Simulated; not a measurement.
The input, for the program:

```yaml
crystal:
  periodic: [false, false, false]
  atoms:
    - {symbol: C, position_ang: [0.064587, 0.117110, -0.439729]}
    - {symbol: P, position_ang: [-0.100306, 0.488574, 1.164469]}
    - {symbol: Ga, position_ang: [-0.023684, 0.328192, -2.444246]}
    - {symbol: H, position_ang: [0.059403, -0.933876, 1.719506]}
basis:
  gaussian: {orbitals: 6-31G}
magnetization: {spin_polarized: true, initial_magnetization: 1}
correlation: {method: ccsd, electrons: valence}
multiplicity: 3
```

```sh
$ dft run in.yaml --threads 1 --pin off --events-out ev --progress --plain --max-ram 2393MiB
```

Problem. How does this run end?

Solution. Refused. The input was made wrong on purpose (unknown input key), so the run isn't a sound calculation of what was asked.
```
Error: YAML parse error: error: line 12 column 1: unknown field `multiplicity`, expected one of crystal, accuracy, basis, kpoints, hamiltonian, magnetization, projection, total_charge, correlation, batch, efield, external_charges, scf, relax, neb, saddle, md, ramp, phonons, dielectric, real_time, elastic, magnetic_configurations, gw, evaluate, workflow, output, checkpoint, execution
  --> <input>:12:1
   |
10 | magnetization: {spin_polarized: true, initial_magnetization: 1}
11 | correlation: {method: ccsd, electrons: valence}
12 | multiplicity: 3
   | ^ unknown field `multiplicity`, expected one of crystal, accuracy, basis, kpoints, hamiltonian, magnetization, projection, total_charge, correlation, batch, efield, external_charges, scf, relax, neb, saddle, md, ramp, phonons, dielectric, real_time, elastic, magnetic_configurations, gw, evaluate, workflow, output, checkpoint, execution
```

Cost: the CCSD/6-31G run behind this (4 atoms in its input) lasted 0.03 s of wall time on one thread of Arm Neoverse V1. The host was shared, and the program was a development build.
